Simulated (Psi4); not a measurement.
**UBP86/def2-QZVPP (density fitting, sweep point 6) run of SiNH4 (SMILES [NH][SiH3])**

Aim: the vertical ionisation energy of SiNH4 at UBP86/def2-QZVPP (density fitting, sweep point 6), from 2 runs. Input form: a Python script.

The calculation is run with Psi4 1.11.

2 further runs of the same task are left out: 2 that didn't finish.

**1. Starting point**

The species is SiNH4 (6 atoms), meant as a doublet with charge 0. As SMILES, `[NH][SiH3]`. The shape is that of a PBE0-D4/def2-TZVP optimisation.

Bond lengths: N1–Si2 1.753 Å, N1–H3 1.023 Å, Si2–H4 1.491 Å, Si2–H5 1.491 Å, Si2–H6 1.481 Å. Angles: N1–Si2–H4 110.8°, N1–Si2–H5 109.1°, N1–Si2–H6 109.3°, Si2–N1–H3 111.9°, H4–Si2–H5 108.6°, H4–Si2–H6 109.5°, H5–Si2–H6 109.5°.

**2. The energy at UBP86/def2-QZVPP (density fitting, sweep point 6)**

The input, job.py:

```python
import psi4

psi4.set_memory('1600 MB')
psi4.set_num_threads(1)
psi4.set_output_file('psi4.out', False)

molecule = psi4.geometry("""
0 2
N      1.11890684    -1.57829926     1.71870591
Si    -0.38493721     0.65686880    -0.20786987
H      1.74383927    -3.10047365     0.70430093
H     -2.47667506    -0.53346968    -1.67335248
H      1.49193878     1.72305228    -2.01992825
H     -1.41370411     2.71137904     1.39121637
units bohr
symmetry c1
""")

psi4.set_options({
    'basis': 'def2-QZVPP',
    'reference': 'uks',
    'puream': True,
    'scf_type': 'df',
    'dft_radial_points': 99,
    'dft_spherical_points': 590,
    'maxiter': 150,
})

result = psi4.energy('BP86')
print('E =', round(result, 9))
```

The run is started by

```sh
$ python job.py
```

psi4.out:

```text
[...]
  Running in c1 symmetry.
[...]
  Nuclear repulsion =   56.674425183042295
[...]
  Multiplicity = 2
[...]
  Nalpha       = 13
  Nbeta        = 12
[...]
    Number of basis functions: 247
[...]
   @DF-UKS iter   1:  -346.34216174856880   -1.92767e-01   3.47491e-03 ADIIS/DIIS
[...]
   @DF-UKS iter   9:  -346.66194347299398   -3.64490e-07   5.50705e-07 DIIS
[...]
   @S^2 Observed:                7.530759249E-01
[...]
    Orbital Energies [Eh]
    ---------------------
    Alpha Occupied:
       1A    -65.449921     2A    -14.028572     3A     -5.065831
       4A     -3.475898     5A     -3.475373     6A     -3.474542
       7A     -0.768716     8A     -0.494729     9A     -0.392196
      10A     -0.343285    11A     -0.322744    12A     -0.268507
      13A     -0.262643
    Alpha Virtual:
      14A     -0.027777    15A      0.017611    16A      0.021882
      17A      0.022252    18A      0.044769    19A      0.079818
      20A      0.086082    21A      0.132135    22A      0.138437
      23A      0.141947    24A      0.158500    25A      0.187890
[...]
  @DF-UKS Final Energy:  -346.66194347299398
   => Energetics <=
    Nuclear Repulsion Energy =             56.6744251830422954
    One-Electron Energy =                -590.5175179564093924
    Two-Electron Energy =                 216.4811192904460313
    DFT Exchange-Correlation Energy =     -29.2999699900729667
    Empirical Dispersion Energy =           0.0000000000000000
    VV10 Nonlocal Energy =                  0.0000000000000000
    Total Energy =                       -346.6619434729939826
[...]
 Multipole Moments:
 ------------------------------------------------------------------------------------
     Multipole            Electronic (a.u.)      Nuclear  (a.u.)        Total (a.u.)
 ------------------------------------------------------------------------------------
 L = 1.  Multiply by 2.5417464519 to convert [e a0] to [Debye]
 Dipole X            :          0.4855142           -0.5146409           -0.0291267
 Dipole Y            :         -0.6513411            0.5335579           -0.1177831
 Dipole Z            :          0.9792411           -1.5189854           -0.5397444
 Magnitude           :                                                    0.5532135
[...]
```

Standard output:

```text
E = -346.661943473
```

It took 87 s on 1 thread of Intel Xeon Platinum 8259CL at 2.50GHz (Skylake/Cascade Lake), shared host; peak memory 1.3 GiB.

**3. The singlet cation at the same level**

The input, job.py:

```python
import psi4

psi4.set_memory(1600000000)
psi4.set_num_threads(1)
psi4.core.set_output_file('run.log', False)

molecule = psi4.geometry("""
1 1
N      1.11890684    -1.57829926     1.71870591
Si    -0.38493721     0.65686880    -0.20786987
H      1.74383927    -3.10047365     0.70430093
H     -2.47667506    -0.53346968    -1.67335248
H      1.49193878     1.72305228    -2.01992825
H     -1.41370411     2.71137904     1.39121637
units bohr
symmetry c1
""")

options = {'reference': 'rks', 'puream': True, 'scf_type': 'df', 'dft_radial_points': 99, 'dft_spherical_points': 590}
psi4.set_options(options)

result = psi4.energy('bp86/def2-QZVPP')
print(f'total energy {result:.8f} hartree = {result * 27.211386:.5f} eV')
```

The run is started by

```sh
$ python job.py
```

run.log:

```text
[...]
  Running in c1 symmetry.
[...]
  Nuclear repulsion =   56.674425183042295
[...]
  Multiplicity = 1
[...]
  Nalpha       = 12
  Nbeta        = 12
[...]
    Number of basis functions: 247
[...]
   @DF-RKS iter   1:  -346.14678981778849    2.60516e-03   2.26445e-03 ADIIS/DIIS
[...]
   @DF-RKS iter  15:  -346.25798472444450   -2.05537e-08   3.30030e-07 DIIS
[...]
    Orbital Energies [Eh]
    ---------------------
    Doubly Occupied:
       1A    -65.718092     2A    -14.366251     3A     -5.335368
       4A     -3.746231     5A     -3.745843     6A     -3.742147
       7A     -1.056687     8A     -0.762982     9A     -0.670549
      10A     -0.607974    11A     -0.569536    12A     -0.535084
[...]
  @DF-RKS Final Energy:  -346.25798472444450
   => Energetics <=
    Nuclear Repulsion Energy =             56.6744251830422954
    One-Electron Energy =                -583.5178863417170305
    Two-Electron Energy =                 209.5316180489865587
    DFT Exchange-Correlation Energy =     -28.9461416147563462
    Empirical Dispersion Energy =           0.0000000000000000
    VV10 Nonlocal Energy =                  0.0000000000000000
    Total Energy =                       -346.2579847244444977
[...]
 Multipole Moments:
 ------------------------------------------------------------------------------------
     Multipole            Electronic (a.u.)      Nuclear  (a.u.)        Total (a.u.)
 ------------------------------------------------------------------------------------
 L = 1.  Multiply by 2.5417464519 to convert [e a0] to [Debye]
 Dipole X            :          0.5910373           -0.5146409            0.0763964
 Dipole Y            :         -0.8044530            0.5335579           -0.2708951
 Dipole Z            :          0.6839906           -1.5189854           -0.8349949
 Magnitude           :                                                    0.8811567
[...]
```

The script printed:

```text
total energy -346.25798472 hartree = -9422.15968 eV
```

Run time: 74 s. Hardware: 1 thread of Intel Xeon Platinum 8259CL at 2.50GHz (Skylake/Cascade Lake), shared host; peak memory 1.3 GiB.

**4. Summary of results**

At UBP86/def2-QZVPP (density fitting, sweep point 6):

| quantity | value |
| --- | --- |
| doublet SiNH4: total energy | -346.66194 Eh |
| doublet SiNH4: dipole moment | 1.41 D |
| doublet SiNH4: HOMO energy (highest over α and β) | -6.73 eV |
| doublet SiNH4: LUMO energy (lowest over α and β) | -5.08 eV |
| doublet SiNH4: ⟨S²⟩ | 0.753 |
| singlet cation: total energy | -346.25798 Eh |
| singlet cation: HOMO energy | -14.56 eV |
| singlet cation: LUMO energy | -14.50 eV |
| singlet cation: HOMO–LUMO gap | 0.06 eV |
| vertical ionisation energy (to the singlet cation) | 10.992 eV |

What this shows: The vertical ionisation energy comes to 10.99 eV (1061 kJ/mol). Only the singlet of the ionised species was computed; a triplet could lie lower.
